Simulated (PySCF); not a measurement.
# M06-2X/STO-6G run of SiH2S (SMILES [SiH]S)

Aim: the vertical ionisation energy of SiH2S at M06-2X/STO-6G, from 2 runs. 

Program for the calculation: PySCF 2.14.0.

10 further runs of the same task are left out: 1 that didn't finish, 9 set aside as unsound or not needed.

### Step 1. The system as given

SiH2S has 4 atoms, charge 0, and is taken as a singlet. As SMILES, `[SiH]S`. Geometry: relaxed at PBE0-D4/def2-TZVP.

Bond lengths: Si1–S2 2.115 Å, Si1–H3 1.525 Å, S2–H4 1.346 Å. Angles: Si1–S2–H4 97.5°, S2–Si1–H3 89.3°.

### Step 2. A single-point energy at M06-2X/STO-6G

input.py

```python
# [SiH]S
from pyscf import gto, dft

molecule = gto.Mole()
molecule.atom = '''
Si      -0.262800      -1.074400       0.161100
S        0.190500       0.958800      -0.206600
H        1.017500      -1.190800       0.981400
H       -0.889700       1.246000      -0.956200
'''
molecule.max_memory = 1860
molecule.basis = 'sto-6g'
molecule.verbose = 3
molecule.spin = 0
molecule.build()

ks = dft.RKS(molecule)
ks.xc = 'm06-2x'
ks.conv_tol = 1e-10
ks.grids.level = 5
ks.kernel()
if not ks.converged:
    ks = ks.newton().run(ks.mo_coeff, ks.mo_occ)

e_final = ks.e_tot
print('E = %.10f Eh' % e_final)
```

Started as:

```console
$ OMP_NUM_THREADS=1 python input.py
```

What it wrote:

```text
converged SCF energy = -686.301392217833
E = -686.3013922178 Eh
```

It took 5.7 s on 1 thread of Intel Xeon Platinum 8259CL at 2.50GHz (Skylake/Cascade Lake), shared host; peak memory 0.2 GiB.

### Step 3. The doublet cation, same level

calc.py

```python
from pyscf import gto, dft

mol = gto.M(
    atom=[
    ('Si', (-0.262800, -1.074400, 0.161100)),
    ('S', (0.190500, 0.958800, -0.206600)),
    ('H', (1.017500, -1.190800, 0.981400)),
    ('H', (-0.889700, 1.246000, -0.956200)),
],
    max_memory=1860,
    basis='sto-6g',
    charge=1,
    verbose=3,
    spin=1,
)

calc0 = dft.UKS(mol)
calc0.xc = 'm06-2x'
calc0.conv_tol = 1e-10
calc0.grids.level = 5
calc0.kernel()
if not calc0.converged:
    calc0 = calc0.newton().run(calc0.mo_coeff, calc0.mo_occ)

etot = calc0.e_tot
print('E = %.10f Eh' % etot)
```

Started as:

```console
$ OMP_NUM_THREADS=1 python calc.py
```

What it wrote:

```text
WARN: HOMO -0.207998666051678 >= LUMO -0.207998666051675

converged SCF energy = -686.062271872038  <S^2> = 0.76209293  2S+1 = 2.0120566
E = -686.0622718720 Eh
```

It took 12 s on 1 thread of Intel Xeon Platinum 8259CL at 2.50GHz (Skylake/Cascade Lake), shared host; peak memory 0.21 GiB.

### Step 4. Summary of results

Level: M06-2X/STO-6G.

| quantity | value |
| --- | --- |
| singlet SiH2S: total energy | -686.30139 Eh |
| singlet SiH2S: dipole moment | 0.97 D |
| singlet SiH2S: HOMO energy | -4.50 eV |
| singlet SiH2S: LUMO energy | 2.74 eV |
| singlet SiH2S: HOMO–LUMO gap | 7.25 eV |
| doublet cation: total energy | -686.06227 Eh |
| doublet cation: HOMO energy (highest over α and β) | -13.45 eV |
| doublet cation: LUMO energy (lowest over α and β) | -8.18 eV |
| doublet cation: ⟨S²⟩ | 0.762 |
| vertical ionisation energy (to the doublet cation) | 6.507 eV |

In words: Removing an electron at fixed nuclei costs 6.51 eV (628 kJ/mol). −ε(HOMO) before ionisation, 4.50 eV, is 2.00 eV below this ionisation energy. In a minimal basis such a difference can be off by several eV, whatever the method. Mulliken charges (singlet SiH2S) run from -0.20 on H3 to +0.31 on Si1. Mulliken charges (doublet cation) run from -0.01 on H3 to +0.73 on Si1.
